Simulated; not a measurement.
**Nudged elastic band run: CH9PSi**

Input file:

```yaml
crystal:
  periodic: [false, false, false]
  atoms:
    - { symbol: Si, position_ang: [0.811781, -0.204113, 0.087443] }
    - { symbol: C, position_ang: [0.924896, -0.159446, 1.971995] }
    - { symbol: H, position_ang: [-0.049281, -0.363265, 2.429604] }
    - { symbol: H, position_ang: [1.632789, -0.910299, 2.339472] }
    - { symbol: H, position_ang: [1.26328, 0.821782, 2.322339] }
    - { symbol: H, position_ang: [2.138224, 0.068323, -0.532306] }
    - { symbol: H, position_ang: [-0.1476, 0.821581, -0.408654] }
    - { symbol: H, position_ang: [0.342687, -1.536613, -0.385312] }
    - { symbol: P, position_ang: [-4.330901, 0.915985, 1.208062] }
    - { symbol: H, position_ang: [-3.788876, -0.086955, 0.352945] }
    - { symbol: H, position_ang: [-4.887653, -0.033246, 2.115267] }
    - { symbol: H, position_ang: [-3.125446, 1.049265, 1.956548] }
basis:
  gaussian: { orbitals: "6-31G*" }
hamiltonian:
  xc: b3lyp
neb:
  order_check: false
  images: 5
  f_tol: 0.05
  max_iterations: 60
  final_atoms:
    - { symbol: Si, position_ang: [-0.92303764, 0.01645067, -1.08617388] }
    - { symbol: C, position_ang: [0.45475789, -0.01902691, 3.61787993] }
    - { symbol: H, position_ang: [0.92580888, -0.27473966, 4.57054921] }
    - { symbol: H, position_ang: [0.76356483, -0.73987643, 2.8557317] }
    - { symbol: H, position_ang: [0.76346871, 0.98547829, 3.31727817] }
    - { symbol: H, position_ang: [0.24574038, 0.72891803, -0.50712623] }
    - { symbol: H, position_ang: [-0.98464382, 0.30592149, -2.54298825] }
    - { symbol: H, position_ang: [-0.73547866, -1.44765196, -0.89645655] }
    - { symbol: P, position_ang: [-2.8104435, 0.84930041, -0.11863506] }
    - { symbol: H, position_ang: [-3.67241035, -0.17060729, -0.6172633] }
    - { symbol: H, position_ang: [-2.61126378, 0.19754623, 1.13316976] }
    - { symbol: H, position_ang: [-0.63216295, -0.04871388, 3.73143752] }
  initial_path:
    images:
      - { positions_ang: [[0.811781, -0.204113, 0.087443], [0.924896, -0.159446, 1.971995], [-0.049281, -0.363265, 2.429604], [1.632789, -0.910299, 2.339472], [1.26328, 0.821782, 2.322339], [2.138224, 0.068323, -0.532306], [-0.1476, 0.821581, -0.408654], [0.342687, -1.536613, -0.385312], [-4.330901, 0.915985, 1.208062], [-3.788876, -0.086955, 0.352945], [-4.887653, -0.033246, 2.115267], [-3.125446, 1.049265, 1.956548]] }
      - { positions_ang: [[0.54106534, -0.14836992, 0.05876427], [0.61638631, -0.10108456, 2.05492513], [-0.36764098, -0.33257425, 2.48575476], [1.34094335, -0.83912948, 2.42909471], [0.92387867, 0.89491957, 2.40394223], [1.88427167, 0.02322691, -0.51622126], [-0.32235335, 0.93167111, -0.44348327], [-0.00621853, -1.43443023, -0.4091337], [-3.6568603, 0.7573527, 1.06272811], [-3.60207274, -0.17384813, 0.24538949], [-4.06591683, 0.01958601, 2.12753852], [-2.50158262, 0.78567926, 1.95810401]] }
      - { positions_ang: [[0.27034968, -0.09262685, 0.03008554], [0.30787663, -0.04272311, 2.13785527], [-0.68600096, -0.30188349, 2.54190552], [1.04909769, -0.76795995, 2.51871742], [0.58447735, 0.96805713, 2.48554546], [1.63031934, -0.02186918, -0.50013651], [-0.4971067, 1.04176122, -0.47831254], [-0.35512406, -1.33224747, -0.4329554], [-2.98281961, 0.59872041, 0.91739422], [-3.41526947, -0.26074126, 0.13783398], [-3.24418065, 0.07241803, 2.13981004], [-1.87771924, 0.52209352, 1.95966002]] }
      - { positions_ang: [[-0.00036599, -0.03688377, 0.00140681], [-0.00063306, 0.01563833, 2.2207854], [-1.00436095, -0.27119274, 2.59805628], [0.75725204, -0.69679043, 2.60834013], [0.24507602, 1.0411947, 2.56714868], [1.37636702, -0.06696527, -0.48405177], [-0.67186004, 1.15185133, -0.51314182], [-0.70402958, -1.2300647, -0.4567771], [-2.30877891, 0.44008811, 0.77206032], [-3.22846621, -0.34763439, 0.03027846], [-2.42244448, 0.12525004, 2.15208156], [-1.25385585, 0.25850779, 1.96121603]] }
      - { positions_ang: [[-0.3079232, -0.01910562, -0.36112009], [0.15116392, 0.00408325, 2.68648358], [-0.360971, -0.27237505, 3.25555392], [0.7593563, -0.71115243, 2.69080399], [0.41787358, 1.02262256, 2.81719184], [0.99949147, 0.19832917, -0.49174325], [-0.7761213, 0.86987472, -1.18975729], [-0.71451261, -1.30259379, -0.60333692], [-2.47600044, 0.57649221, 0.47516186], [-3.37644759, -0.28862535, -0.18556879], [-2.48538424, 0.14934877, 1.81244429], [-1.04662489, 0.15610056, 2.55128986]] }
      - { positions_ang: [[-0.61548042, -0.00132747, -0.72364698], [0.30296091, -0.00747183, 3.15218175], [0.28241894, -0.27355736, 3.91305156], [0.76146057, -0.72551443, 2.77326784], [0.59067115, 1.00405043, 3.06723501], [0.62261592, 0.4636236, -0.49943474], [-0.88038256, 0.58789811, -1.86637277], [-0.72499564, -1.37512287, -0.74989674], [-2.64322197, 0.71289631, 0.1782634], [-3.52442897, -0.22961632, -0.40141605], [-2.54832401, 0.1734475, 1.47280703], [-0.83939392, 0.05369334, 3.14136369]] }
      - { positions_ang: [[-0.92303764, 0.01645067, -1.08617388], [0.45475789, -0.01902691, 3.61787993], [0.92580888, -0.27473966, 4.57054921], [0.76356483, -0.73987643, 2.8557317], [0.76346871, 0.98547829, 3.31727817], [0.24574038, 0.72891803, -0.50712623], [-0.98464382, 0.30592149, -2.54298825], [-0.73547866, -1.44765196, -0.89645655], [-2.8104435, 0.84930041, -0.11863506], [-3.67241035, -0.17060729, -0.6172633], [-2.61126378, 0.19754623, 1.13316976], [-0.63216295, -0.04871388, 3.73143752]] }
```

Command:

```bash
$ dft run input.yaml --threads 1 --pin off --max-ram 2048MiB --backend cpu --events-out ev --progress --plain --runs-dir out
```

Output, in part (warnings, iteration lines, the closing report on the highest movable image, with atoms numbered from 0):

```
NEB end point (image 0): max|allowed force component| = 2.807e-2 eV/Å (the criterion of neb.relax_end_points is 1.000e-2)
NEB end point (image 6): max|allowed force component| = 9.641e-3 eV/Å (the criterion of neb.relax_end_points is 1.000e-2)
NEB iter   1: max|band force component| = 2.164e1 eV/Å  barrier→ = 8.4757 eV  barrier← = 8.8012 eV  Δτ_max = 0.2000 Å  (169 SCF iters)
NEB iter   2: max|band force component| = 4.343e0 eV/Å  barrier→ = 6.0011 eV  barrier← = 6.3266 eV  Δτ_max = 0.2000 Å  (132 SCF iters)
NEB iter   3: max|band force component| = 2.436e0 eV/Å  barrier→ = 4.7639 eV  barrier← = 5.0894 eV  Δτ_max = 0.1991 Å  (130 SCF iters)
NEB iter   4: max|band force component| = 1.604e0 eV/Å  barrier→ = 4.3953 eV  barrier← = 4.7208 eV  Δτ_max = 0.2000 Å  (130 SCF iters)
NEB iter   5: max|band force component| = 1.460e0 eV/Å  barrier→ = 3.7022 eV  barrier← = 4.0276 eV  Δτ_max = 0.2000 Å  (134 SCF iters)
NEB iter   6: max|band force component| = 2.764e0 eV/Å  barrier→ = 3.5995 eV  barrier← = 3.9250 eV  Δτ_max = 0.0997 Å  (132 SCF iters)
NEB iter   7: max|band force component| = 1.711e0 eV/Å  barrier→ = 3.1427 eV  barrier← = 3.4681 eV  Δτ_max = 0.1007 Å  (132 SCF iters)
NEB iter   8: max|band force component| = 1.725e0 eV/Å  barrier→ = 2.8214 eV  barrier← = 3.1468 eV  Δτ_max = 0.0994 Å  (131 SCF iters)
NEB iter   9: max|band force component| = 9.176e-1 eV/Å  barrier→ = 2.6592 eV  barrier← = 2.9846 eV  Δτ_max = 0.1004 Å  (131 SCF iters)
NEB iter  10: max|band force component| = 9.057e-1 eV/Å  barrier→ = 2.6018 eV  barrier← = 2.9273 eV  CI = image 3  Δτ_max = 0.2000 Å  (125 SCF iters)
NEB iter  11: max|band force component| = 1.263e0 eV/Å  barrier→ = 2.5274 eV  barrier← = 2.8529 eV  CI = image 3  Δτ_max = 0.1942 Å  (134 SCF iters)
NEB iter  12: max|band force component| = 1.747e0 eV/Å  barrier→ = 2.6743 eV  barrier← = 2.9997 eV  CI = image 3  Δτ_max = 0.1996 Å  (125 SCF iters)
NEB iter  13: max|band force component| = 2.276e0 eV/Å  barrier→ = 2.8405 eV  barrier← = 3.1660 eV  CI = image 3  Δτ_max = 0.1985 Å  (132 SCF iters)
NEB iter  14: max|band force component| = 2.558e0 eV/Å  barrier→ = 3.0184 eV  barrier← = 3.3439 eV  CI = image 3  Δτ_max = 0.2000 Å  (122 SCF iters)
NEB iter  15: max|band force component| = 2.209e0 eV/Å  barrier→ = 3.4505 eV  barrier← = 3.7760 eV  CI = image 3  Δτ_max = 0.1984 Å  (132 SCF iters)
NEB iter  16: max|band force component| = 1.135e0 eV/Å  barrier→ = 3.5820 eV  barrier← = 3.9075 eV  CI = image 3  Δτ_max = 0.1931 Å  (132 SCF iters)
NEB iter  17: max|band force component| = 4.768e-1 eV/Å  barrier→ = 3.5253 eV  barrier← = 3.8508 eV  CI = image 3  Δτ_max = 0.1685 Å  (133 SCF iters)
NEB iter  18: max|band force component| = 4.035e-1 eV/Å  barrier→ = 3.5064 eV  barrier← = 3.8318 eV  CI = image 3  Δτ_max = 0.1344 Å  (126 SCF iters)
NEB iter  19: max|band force component| = 1.811e-1 eV/Å  barrier→ = 3.4905 eV  barrier← = 3.8160 eV  CI = image 3  Δτ_max = 0.0880 Å  (125 SCF iters)
NEB iter  20: max|band force component| = 1.443e-1 eV/Å  barrier→ = 3.4814 eV  barrier← = 3.8069 eV  CI = image 3  Δτ_max = 0.1069 Å  (118 SCF iters)
NEB iter  21: max|band force component| = 1.101e-1 eV/Å  barrier→ = 3.4710 eV  barrier← = 3.7965 eV  CI = image 3  Δτ_max = 0.0533 Å  (127 SCF iters)
NEB iter  22: max|band force component| = 1.091e-1 eV/Å  barrier→ = 3.4625 eV  barrier← = 3.7880 eV  CI = image 3  Δτ_max = 0.0535 Å  (128 SCF iters)
NEB iter  23: max|band force component| = 1.010e-1 eV/Å  barrier→ = 3.4553 eV  barrier← = 3.7808 eV  CI = image 3  Δτ_max = 0.0535 Å  (125 SCF iters)
NEB iter  24: max|band force component| = 1.070e-1 eV/Å  barrier→ = 3.4490 eV  barrier← = 3.7745 eV  CI = image 3  Δτ_max = 0.1061 Å  (126 SCF iters)
NEB iter  25: max|band force component| = 8.936e-2 eV/Å  barrier→ = 3.4383 eV  barrier← = 3.7638 eV  CI = image 3  Δτ_max = 0.1068 Å  (126 SCF iters)
NEB iter  26: max|band force component| = 1.015e-1 eV/Å  barrier→ = 3.4298 eV  barrier← = 3.7553 eV  CI = image 3  Δτ_max = 0.0532 Å  (133 SCF iters)
NEB iter  27: max|band force component| = 1.714e-1 eV/Å  barrier→ = 3.4250 eV  barrier← = 3.7505 eV  CI = image 3  Δτ_max = 0.0267 Å  (134 SCF iters)
NEB iter  28: max|band force component| = 6.539e-2 eV/Å  barrier→ = 3.4231 eV  barrier← = 3.7486 eV  CI = image 3  Δτ_max = 0.0532 Å  (122 SCF iters)
NEB iter  29: max|band force component| = 5.256e-2 eV/Å  barrier→ = 3.4196 eV  barrier← = 3.7451 eV  CI = image 3  Δτ_max = 0.0532 Å  (132 SCF iters)
NEB iter  30: max|band force component| = 3.749e-2 eV/Å  barrier→ = 3.4162 eV  barrier← = 3.7417 eV  CI = image 3  Δτ_max = 0.0532 Å  (134 SCF iters)
NEB iter  31: max|band force component| = 4.188e-2 eV/Å  barrier→ = 3.4132 eV  barrier← = 3.7387 eV  CI = image 3  Δτ_max = 0.0000 Å  (152 SCF iters)
Total energy: -18346.61593358 eV, -674.2256997762 hartree
Atom 0 at    -0.251549     0.005488     0.145514 Å, force    -0.031477    -0.019080    -0.048836 eV/Å
Atom 1 at     0.168194     0.121747     2.309418 Å, force    -0.026990     0.029814     0.004176 eV/Å
Atom 2 at    -0.478123     0.222486     3.192168 Å, force     0.007624     0.002740     0.005892 eV/Å
Atom 3 at     0.657074    -0.854871     2.340219 Å, force     0.005410     0.006130     0.005892 eV/Å
Atom 4 at     0.888602     0.941615     2.294716 Å, force     0.007441    -0.002792    -0.002841 eV/Å
Atom 5 at     1.247521    -0.093522     0.045078 Å, force     0.007692    -0.005652     0.004411 eV/Å
Atom 6 at    -0.563769     1.195781    -0.681785 Å, force     0.003506    -0.001276     0.020673 eV/Å
Atom 7 at    -0.736985    -1.331924    -0.250210 Å, force     0.005529    -0.014853    -0.012798 eV/Å
Atom 8 at    -2.865417     0.545585     1.050283 Å, force    -0.009001    -0.016351     0.003595 eV/Å
Atom 9 at    -3.150033     0.068434    -0.264684 Å, force     0.005930     0.023221     0.006868 eV/Å
Atom 10 at    -3.161841    -0.721360     1.647661 Å, force     0.009407     0.000251    -0.019275 eV/Å
Atom 11 at    -0.969773     0.283541     1.629025 Å, force     0.014929    -0.002154     0.032243 eV/Å
Dipole moment:     0.662506    -0.242471     0.130753 e Å
```

The forces met the threshold. The band force fell under the threshold earlier too, but the program's further tests of the path sent the band on. Neighbouring images differ by up to 3.3 eV, so the band resolves the path poorly. A vibrational analysis at the climbing image gives one clearly imaginary mode, 1440i cm⁻¹: a first-order saddle point. The orbitals stay closed-shell, which can raise the energy where a bond breaks towards radicals; this wasn't checked here.

Final band (atoms are numbered from 1 in the order of the input):

```json
{"image": "0", "path coordinate (Å)": "0.00", "energy (eV)": "0.00", "Si1–C2 (Å)": "1.89", "P9–H12 (Å)": "1.43", "Si1–P9 (Å)": "5.38"}
{"image": "1", "path coordinate (Å)": "1.79", "energy (eV)": "0.00", "Si1–C2 (Å)": "1.89", "P9–H12 (Å)": "1.42", "Si1–P9 (Å)": "4.88"}
{"image": "2", "path coordinate (Å)": "3.58", "energy (eV)": "0.13", "Si1–C2 (Å)": "1.90", "P9–H12 (Å)": "1.42", "Si1–P9 (Å)": "3.86"}
{"image": "3", "path coordinate (Å)": "5.36", "energy (eV)": "3.41", "Si1–C2 (Å)": "2.21", "P9–H12 (Å)": "2.00", "Si1–P9 (Å)": "2.82"}
{"image": "4", "path coordinate (Å)": "7.15", "energy (eV)": "0.19", "Si1–C2 (Å)": "3.22", "P9–H12 (Å)": "2.36", "Si1–P9 (Å)": "2.32"}
{"image": "5", "path coordinate (Å)": "8.93", "energy (eV)": "-0.31", "Si1–C2 (Å)": "4.20", "P9–H12 (Å)": "3.31", "Si1–P9 (Å)": "2.28"}
{"image": "6", "path coordinate (Å)": "10.71", "energy (eV)": "-0.33", "Si1–C2 (Å)": "4.90", "P9–H12 (Å)": "4.51", "Si1–P9 (Å)": "2.28"}
```

Time of the run: 9.2 min on 1 thread of Arm Neoverse V1, on a shared host, peak memory 0.14 GiB.
